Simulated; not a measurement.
# AlBH2 (triplet): trial inputs and their diagnosis at angle Al2–B1–H3 = 142.1°

1 input is run for AlBH2 (triplet) as typed; the log has to tell whether the result can be used and what must change.

Method: the settings change from run to run; program: unnamed code, Gaussian basis.

## (1) What is computed

The geometry derives from a PBE0/def2-TZVP stationary point (not a proven minimum). One angle is set to the value named; bond lengths are kept.

4 atoms, charge 0, spin multiplicity 3.

Atoms are counted from 1 here; the program's logs count them from 0.

Bond lengths: B1–Al2 1.909 Å, B1–H3 1.183 Å, Al2–H4 1.571 Å. Angles: Al2–B1–H3 142.1°, B1–Al2–H4 180.0°.

## (2) Input 1

in.yaml

```yaml
crystal:
  periodic: [false, false, false]
  atoms:
    - {symbol: B, position_ang: [-0.458479, 0.000000, 1.278641]}
    - {symbol: Al, position_ang: [0.161394, 0.000000, -0.526719]}
    - {symbol: H, position_ang: [-0.074280, 0.000000, 2.397608]}
    - {symbol: H, position_ang: [0.671493, 0.000000, -2.012364]}
basis:
  gaussian: {orbitals: cc-pVDZ}
magnetization: {spin_polarized: false, initial_magnetization: 2}
correlation: {method: sc_nevpt2, electrons: outside_noble_gas}
output: {forces: true}
```

Run with:

```sh
> dft run in.yaml --threads 1 --pin off --events-out ev --progress --plain --max-ram 2393MiB
```

The program printed:

```text
Error: this correlation method needs an active space: name one as the reference
```

Run time: 0.03 s. Hardware: 1 thread of Intel Xeon Platinum 8488C, shared host.

Diagnosis: The run was refused. This method needs an active space and has none. Fix: add an active_space block.

## (3) How the runs ended

| input | level | ended | cause | time |
| --- | --- | --- | --- | --- |
| 1 | 'sc_nevpt2'/cc-pVDZ | refused | this method needs an active space and has none | 0.03 s |

1 refused.
